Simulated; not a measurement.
Input:

```yaml
crystal:
  periodic: [false, false, false]
  atoms:
    - { symbol: Si, position_ang: [0.248752, 0.070072, 0.025657] }
    - { symbol: C, position_ang: [0.834623, 0.022913, 1.787609] }
    - { symbol: H, position_ang: [0.082939, -0.126929, 2.585034] }
    - { symbol: H, position_ang: [1.570986, -0.791349, 1.86753] }
    - { symbol: H, position_ang: [1.362434, 0.963139, 2.007545] }
    - { symbol: H, position_ang: [1.637384, 0.122125, -0.426843] }
    - { symbol: "N", position_ang: [-0.715914, 1.39578, -0.499543] }
    - { symbol: H, position_ang: [-1.664624, 1.298303, -0.832178] }
    - { symbol: H, position_ang: [-0.38742, 2.351607, -0.529516] }
    - { symbol: H, position_ang: [-0.45006, -1.176161, -0.408494] }
basis:
  gaussian: { orbitals: def2-SVP }
hamiltonian:
  xc: pbe0
  dispersion: d4
relax:
  f_tol: 0.03
  max_steps: 50
```

Command:

```bash
$ dft run input.yaml --threads 1 --pin off --max-ram 2048MiB --backend cpu --events-out ev --progress --plain --runs-dir out
```

Hardware: 1 thread of Arm Neoverse V1, with other jobs on the host.

Question: Roughly how long does this run take, and how much memory?

Answer: 56 s, with a peak of 0.15 GiB, for 19 ionic steps.
